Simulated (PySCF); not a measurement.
Ligand series Pt(CO)3L. Isolated molecules, 0 K electronic values unless said otherwise. One relaxed conformer stands for each flexible species; it need not be the lowest. Multiplicities are imposed; where one is given, others were not computed. Strings in code marks are SMILES.

Method: TPSSh-D3(BJ)/def2-TZVP // TPSS-D3(BJ)/def2-SVP (PySCF). All candidates: neutral, multiplicity 1. 

```json
{
  "HOMO": "-7.84 eV",
  "HOMO–LUMO gap": "8.29 eV",
  "dipole_moment": "2.09 D"
}
```

**Question.** Identify which member has these values.
A. [Pt(CO)3(CNH)]
B. `[C-]#[S+]`
C. [Pt(CO)3(C2H4)]
D. `O`

**Answer.** D, `O`. The others give `[C-]#[S+]`: -8.18 eV, 5.27 eV, 1.81 D; [Pt(CO)3(CNH)]: -6.48 eV, 5.26 eV, 4.60 D; [Pt(CO)3(C2H4)]: -6.49 eV, 4.54 eV, 2.76 D
